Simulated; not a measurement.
A nudged elastic band was laid between two geometries of C3H6S (10 atoms, charge 0, multiplicity 1).

Level of theory: RKS PBE-D4/6-31G* in the program.

* movable images: 5
* climbing image: yes
* spring: 5.0 eV/Å²
* optimiser: quadratic models (default)
* start path: through a guess of the saddle point
* force threshold: 0.03 eV/Å
* iteration limit: 60
* end points: relaxed

Image 0:

```xyz
10
Properties=species:S:1:pos:R:3
C -0.490 0.811 -0.858
C -0.411 -0.461 -0.053
C 0.762 -0.546 0.890
S -1.525 -1.666 -0.191
H -1.309 0.784 -1.590
H -0.643 1.673 -0.180
H 0.468 0.998 -1.379
H 0.797 0.348 1.543
H 0.727 -1.453 1.508
H 1.707 -0.539 0.313
```

Image 6:

```xyz
10
Properties=species:S:1:pos:R:3
C -0.411 0.722 -0.974
C -0.486 -0.377 0.056
C 0.727 -0.506 0.941
S -1.796 -1.363 0.203
H -1.324 0.774 -1.584
H -0.244 1.698 -0.479
H 0.462 0.562 -1.636
H 0.617 -1.320 1.670
H 1.630 -0.685 0.326
H 0.908 0.445 1.480
```

**Question.** What changes between the two ends?

**Answer.** No bond is made or broken. The dihedral S4–C2–C3–H8 goes from -127 to 0°.

**Question.** What energy profile does the band end with?

**Answer.** The forces met the threshold. The highest image is number 3 of 0 to 6, 0.039 eV above the ends, which have the same energy within 2 meV. A vibrational analysis at the climbing image gives one clearly imaginary mode, 132i cm⁻¹: a first-order saddle point.

| image | path coordinate (Å) | energy (eV) | dihedral S4–C2–C3–H8 (°) |
| --- | --- | --- | --- |
| 0 | 0.00 | 0.000 | -127 |
| 1 | 0.61 | 0.002 | -107 |
| 2 | 1.23 | 0.023 | -83 |
| 3 | 1.84 | 0.039 | -59 |
| 4 | 2.43 | 0.026 | -38 |
| 5 | 3.01 | 0.004 | -17 |
| 6 | 3.60 | 0.000 | 0 |

**Question.** What is the geometry of the highest image?

**Answer.** 
```xyz
10
Properties=species:S:1:pos:R:3:forces:R:3
C -0.446 0.767 -0.944 -0.02 0.00 0.00
C -0.451 -0.399 0.005 0.01 0.01 0.00
C 0.753 -0.505 0.917 -0.01 -0.01 0.01
S -1.682 -1.493 0.065 0.00 0.00 0.00
H -1.335 0.780 -1.590 0.01 0.00 0.00
H -0.392 1.714 -0.373 0.01 -0.01 0.00
H 0.468 0.739 -1.569 0.00 0.00 -0.01
H 0.431 -0.466 1.972 0.01 0.00 -0.01
H 1.246 -1.483 0.781 0.00 0.00 0.00
H 1.491 0.295 0.740 0.00 0.00 0.00
```

**Question.** What are the harmonic wavenumbers there?

**Answer.** 132i, 176, 366, 373, 436, 702, 890, 946, 970, 1043, 1191, 1266, 1358, 1367, 1451, 1453, 1455, 1461, 2959, 2988, 3013, 3062, 3072, 3109 cm⁻¹.

Time of the run: 2 min on 1 thread of Arm Neoverse V1 (shared host), peak memory 0.25 GiB.
